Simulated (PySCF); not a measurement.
Donors bound to Al(CH3)3. All species are isolated molecules in the gas phase. One relaxed conformer stands for each flexible species; it need not be the lowest. Strings in code marks are SMILES.

Calculation: B3LYP-D3(BJ)/def2-TZVP // PBE0-D3(BJ)/def2-SVP run with PySCF. B3LYP has the VWN-RPA correlation part, as in Gaussian. Excitations are Tamm–Dancoff values on a coarser integration grid. The basis has no diffuse functions, so Rydberg states are missing or too high.

| species | HOMO–LUMO gap (eV) | T1 excitation (TDA) (eV) |
|---|---|---|
| adduct with N(CH3)3 ([Al(CH3)3(N(CH3)3)]) | 6.85 | [?] |
| free base O(CH3)2 (`COC`) | 8.23 | 6.89 |
| adduct with CO ([Al(CH3)3(CO)]) | 4.89 | – |
| free base pyridine | 6.12 | 4.13 |
| adduct with H2S ([Al(CH3)3(H2S)]) | 6.15 | [?] |
| free base H2S (`S`) | 7.47 | – |

Q: What belongs in the gaps?

A: 
- adduct with N(CH3)3 ([Al(CH3)3(N(CH3)3)]), T1 excitation (TDA) (eV): 5.98
- adduct with H2S ([Al(CH3)3(H2S)]), T1 excitation (TDA) (eV): 5.28
